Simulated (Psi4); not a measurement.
# PBE0/aug-cc-pVDZ run of CF4 (tetrafluoromethane)

Aim: the vertical singlet–triplet gap of CF4 (tetrafluoromethane) at PBE0/aug-cc-pVDZ, from 2 runs. 

Program for the calculation: Psi4 1.11.

4 further runs of the same task are left out: 2 that didn't finish, 2 set aside as unsound or not needed.

## 1. Starting point

The species is CF4 (5 atoms), meant as a singlet with charge 0. SMILES: `FC(F)(F)F`. The shape is that of a PBE0-D4/def2-TZVP optimisation.

Bond lengths: F1–C2 1.318 Å, C2–F3 1.318 Å, C2–F4 1.318 Å, C2–F5 1.318 Å. Angles: F1–C2–F3 109.5°, F1–C2–F4 109.5°, F1–C2–F5 109.5°, F3–C2–F4 109.5°, F3–C2–F5 109.5°, F4–C2–F5 109.5°.

## 2. Energy and gradient at PBE0/aug-cc-pVDZ

The input, run.py:

```python
import psi4

psi4.set_memory(1600000000)
psi4.set_num_threads(1)
psi4.core.set_output_file('run.log', False)

mol = psi4.geometry("""
0 1
F
C 1 1.317944
F 2 1.317977 1 109.46999
F 2 1.318011 1 109.46897 3 119.99483
F 2 1.317957 1 109.47675 3 -120.00519
symmetry c1
""")

options = {'puream': True, 'e_convergence': 1e-09, 'd_convergence': 1e-08, 'scf_type': 'pk', 'dft_radial_points': 99, 'dft_spherical_points': 590}
psi4.set_options(options)

energy_value, wavefunction = psi4.gradient('pbe0/aug-cc-pVDZ', return_wfn=True)
psi4.oeprop(wavefunction, 'DIPOLE', 'MAYER_INDICES', 'WIBERG_LOWDIN_INDICES')
print('gradient / Eh bohr^-1')
print(energy_value.np.round(6))
print(f'energy = {wavefunction.energy():.10f} Eh')
for k, v in sorted(psi4.core.scalar_variables().items()):
    print(f'{k:45s} {v:18.10f}')
```

Launch:

```bash
python run.py
```

run.log, shortened:

```text
[...]
  Running in c1 symmetry.
[...]
  Nuclear repulsion =  206.220045128294601
[...]
  Multiplicity = 1
[...]
  Nalpha       = 21
  Nbeta        = 21
[...]
    Number of basis functions: 115
[...]
   @RKS iter   1:  -437.04910185389667   -7.66126e-02   4.64878e-03 ADIIS/DIIS
[...]
   @RKS iter   9:  -437.13467038090823   -8.81073e-12   4.28791e-10 DIIS
[...]
    Orbital Energies [Eh]
    ---------------------
    Doubly Occupied:
       1A    -24.863949     2A    -24.863946     3A    -24.863933
       4A    -24.863917     5A    -10.580493     6A     -1.431738
       7A     -1.313166     8A     -1.313147     9A     -1.313123
      10A     -0.772351    11A     -0.676913    12A     -0.676906
      13A     -0.676898    14A     -0.538113    15A     -0.538109
      16A     -0.509233    17A     -0.509227    18A     -0.509222
      19A     -0.465127    20A     -0.465117    21A     -0.465112
[...]
  @RKS Final Energy:  -437.13467038090823
   => Energetics <=
    Nuclear Repulsion Energy =            206.2200451282946005
    One-Electron Energy =               -1016.9939998709432984
    Two-Electron Energy =                 409.1530188305330853
    DFT Exchange-Correlation Energy =     -35.5137344687926131
    Empirical Dispersion Energy =           0.0000000000000000
    VV10 Nonlocal Energy =                  0.0000000000000000
    Total Energy =                       -437.1346703809082328
[...]
  -Total Gradient:
     Atom            X                  Y                   Z
    ------   -----------------  -----------------  -----------------
       1        0.000007499446    -0.000006340530     0.008732915806
       2       -0.000048976537    -0.000000429108    -0.000027766799
       3        0.000001611489     0.008228504434    -0.002918193119
       4       -0.007112501743    -0.004098074038    -0.002896009945
       5        0.007126714679    -0.004113802617    -0.002890799411
[...]
 Multipole Moments:
 ------------------------------------------------------------------------------------
     Multipole            Electronic (a.u.)      Nuclear  (a.u.)        Total (a.u.)
 ------------------------------------------------------------------------------------
 L = 1.  Multiply by 2.5417464519 to convert [e a0] to [Debye]
 Dipole X            :         -0.0001437           -0.0000268           -0.0001705
 Dipole Y            :         -0.0000020            0.0000019           -0.0000001
 Dipole Z            :         -0.0000799           -0.0000106           -0.0000905
 Magnitude           :                                                    0.0001930
[...]
```

On the terminal:

```text
gradient / Eh bohr^-1
[[ 7.000e-06 -6.000e-06  8.733e-03]
 [-4.900e-05 -0.000e+00 -2.800e-05]
 [ 2.000e-06  8.229e-03 -2.918e-03]
 [-7.113e-03 -4.098e-03 -2.896e-03]
 [ 7.127e-03 -4.114e-03 -2.891e-03]]
energy = -437.1346703809 Eh
CURRENT ENERGY                                   -437.1346703809
CURRENT REFERENCE ENERGY                         -437.1346703809
DD SOLVATION ENERGY                                 0.0000000000
DFT FUNCTIONAL TOTAL ENERGY                      -437.1346703809
DFT TOTAL ENERGY                                 -437.1346703809
DFT VV10 ENERGY                                     0.0000000000
DFT XC ENERGY                                     -35.5137344688
GRID ELECTRONS ALPHA                               21.0000000084
GRID ELECTRONS BETA                                21.0000000084
GRID ELECTRONS TOTAL                               42.0000000168
NUCLEAR REPULSION ENERGY                          206.2200451283
ONE-ELECTRON ENERGY                             -1016.9939998709
PCM POLARIZATION ENERGY                             0.0000000000
PE ENERGY                                           0.0000000000
SCF ITERATION ENERGY                             -437.1346703809
SCF ITERATIONS                                      9.0000000000
SCF TOTAL ENERGY                                 -437.1346703809
TWO-ELECTRON ENERGY                               409.1530188305
XC GRID RADIAL POINTS                              99.0000000000
XC GRID SPHERICAL POINTS                          590.0000000000
XC GRID TOTAL POINTS                           284485.0000000000
```

Wall time 37 s (1 thread of AMD EPYC 7R43 (Zen 3), shared host); peak memory 0.67 GiB.

## 3. The triplet: the energy at UPBE0/aug-cc-pVDZ

The input, job.py:

```python
import psi4

psi4.set_memory(1600000000)
psi4.set_num_threads(1)
psi4.set_output_file('run.log', False)

mol = psi4.geometry("""
0 3
F     -1.60645618     0.04781007     1.86988400
C      0.01889726    -0.02777897    -0.01568473
F      2.18735799    -0.94731971     0.79387394
F     -0.87683292    -1.48532473    -1.82585338
F      0.37152016     2.27334053    -0.90083244
units au
symmetry c1
""")

psi4.set_options({
    'reference': 'uks',
    'puream': True,
    'e_convergence': 1e-09,
    'd_convergence': 1e-08,
    'scf_type': 'pk',
    'dft_radial_points': 99,
    'dft_spherical_points': 590,
    'maxiter': 100,
})

e_tot, wfn = psi4.energy('pbe0/aug-cc-pVDZ', return_wfn=True)
psi4.oeprop(wfn, 'WIBERG_LOWDIN_INDICES', 'LOWDIN_CHARGES', 'DIPOLE')
print('E =', round(e_tot, 9))
```

Launch:

```bash
python job.py
```

run.log, shortened:

```text
[...]
  Running in c1 symmetry.
[...]
  Nuclear repulsion =  206.220055342122379
[...]
  Multiplicity = 3
[...]
  Nalpha       = 22
  Nbeta        = 20
[...]
    Number of basis functions: 115
[...]
   @UKS iter   1:  -436.63767056477172    3.34819e-01   3.38221e-03 DIIS/ADIIS
[...]
   @UKS iter  34:  -436.69248592132874   -2.84217e-12   4.79439e-09 DIIS
[...]
   @S^2 Observed:                2.004913810E+00
[...]
    Orbital Energies [Eh]
    ---------------------
    Alpha Occupied:
       1A    -25.045085     2A    -25.045051     3A    -24.976209
       4A    -24.976191     5A    -10.684517     6A     -1.565519
       7A     -1.474149     8A     -1.440042     9A     -1.417292
      10A     -0.893761    11A     -0.811117    12A     -0.797987
      13A     -0.782457    14A     -0.693285    15A     -0.666682
      16A     -0.665050    17A     -0.632303    18A     -0.617916
      19A     -0.609416    20A     -0.589519    21A     -0.566900
      22A     -0.077499
    Alpha Virtual:
      23A     -0.002592    24A     -0.000785    25A      0.000917
[...]
  @UKS Final Energy:  -436.69248592132874
   => Energetics <=
    Nuclear Repulsion Energy =            206.2200553421223788
    One-Electron Energy =               -1011.7904626464923012
    Two-Electron Energy =                 404.1369898350509402
    DFT Exchange-Correlation Energy =     -35.2590684520097284
    Empirical Dispersion Energy =           0.0000000000000000
    VV10 Nonlocal Energy =                  0.0000000000000000
    Total Energy =                       -436.6924859213287391
[...]
 Multipole Moments:
 ------------------------------------------------------------------------------------
     Multipole            Electronic (a.u.)      Nuclear  (a.u.)        Total (a.u.)
 ------------------------------------------------------------------------------------
 L = 1.  Multiply by 2.5417464519 to convert [e a0] to [Debye]
 Dipole X            :         -0.1953374           -0.0000000           -0.1953374
 Dipole Y            :          0.3649823            0.0000257            0.3650081
 Dipole Z            :          0.1537990            0.0000129            0.1538119
 Magnitude           :                                                    0.4416397
[...]
```

Standard output:

```text
E = -436.692485921
```

It took 92 s on 1 thread of AMD EPYC 7R43 (Zen 3), shared host; peak memory 0.68 GiB.

## 4. What came out

At PBE0/aug-cc-pVDZ:

| quantity | value |
| --- | --- |
| singlet: total energy | -437.13467 Eh |
| singlet: dipole moment | 0.00 D |
| singlet: HOMO energy | -12.66 eV |
| singlet: LUMO energy | 0.56 eV |
| singlet: HOMO–LUMO gap | 13.22 eV |
| singlet: largest force on an atom | 0.449 eV/Å |
| triplet: total energy | -436.69249 Eh |
| triplet: dipole moment | 1.12 D |
| triplet: HOMO energy (highest over α and β) | -2.11 eV |
| triplet: ⟨S²⟩ | 2.005 |
| vertical energy of the triplet above the singlet | 12.032 eV |

**Reading.** At this shape the triplet lies 12.03 eV (1161 kJ/mol) above the singlet. The largest force (singlet) is 0.45 eV/Å: the shape isn't a stationary point for this species at this level.
